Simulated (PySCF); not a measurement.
Species: C3H7NO2.
SMILES: `CCC[N+](=O)[O-]`

Torsions of this conformer, `[CH3:1][CH2:2][CH2:3][N+:4](=[O:5])[O-:6]`: C1–C2–C3–N4 64°, C2–C3–N4–O5 34°.

The closed-shell ground state was solved at several levels (PySCF, density fitting, gas phase, non-relativistic). The structure is a single PBE0-D3(BJ)/def2-SVP conformer in the gas phase; no vibrational or solvent corrections.

| level | basis functions | total energy (Eh) | HOMO (eV) | LUMO (eV) | gap (eV) | dipole (D) |
| --- | --- | --- | --- | --- | --- | --- |
| mPW1PW91/pcSseg-1 | 137 | -323.5316 | -8.63 | -1.73 | 6.90 | 3.71 |
| KT3/pcSseg-1 | 137 | -328.2940 | -6.86 | -2.68 | 4.18 | 3.39 |
| B3LYP/pcSseg-1 | 137 | -323.6179 | -8.27 | -1.97 | 6.30 | 3.65 |
| KT2/pcSseg-1 | 137 | -328.6952 | -6.90 | -2.68 | 4.22 | 3.45 |
| PBE0/pcSseg-1 | 137 | -323.2512 | -8.57 | -1.69 | 6.88 | 3.69 |

Q: Estimate the row for B97-D/pcSseg-1, a basis of 137 functions; the other rows only guide the guess.

A: Total energy -323.4086 Eh, HOMO -6.76 eV, LUMO -2.74 eV, gap 4.02 eV, dipole 3.48 D.

Q: Over all these levels, which gives the widest orbital gap and which the narrowest?

A: mPW1PW91/pcSseg-1 (global hybrid, 25 % exact exchange) has the widest, 6.90 eV, and B97-D/pcSseg-1 (GGA) the narrowest, 4.02 eV. From the narrowest to the widest the HOMO moves by -1.87 eV and the LUMO by +1.01 eV.

Q: In the pcSseg-1 basis, how does the gap go with the fixed share of exact exchange?

A: B97-D (0 %) 4.02 eV; KT3 (0 %) 4.18 eV; KT2 (0 %) 4.22 eV; B3LYP (20 %) 6.30 eV; PBE0 (25 %) 6.88 eV; mPW1PW91 (25 %) 6.90 eV. Each rise in the share widens the gap here.

Q: How far do the dipole and the HOMO energy spread over the levels?

A: The dipole runs from 3.39 to 3.71 D (mean 3.56 D) and the HOMO from -8.63 to -6.76 eV.

B97-D is run here without its empirical dispersion term; that term would change no orbital, density or response property at a fixed geometry.

Wall time of the runs with 13 atoms in the input: PBE0/pcSseg-1 NMR shielding, 9.4 s; B3LYP/pcSseg-1 NMR shielding, 9.6 s; mPW1PW91/pcSseg-1 NMR shielding, 9.7 s; KT2/pcSseg-1 NMR shielding, 17 s; B97-D/pcSseg-1 NMR shielding, 17 s; KT3/pcSseg-1 NMR shielding, 17 s. They ran on one thread of Arm Neoverse V1. The times give a sense of scale, and aren't a controlled comparison. The hosts were shared, so the times are rough.
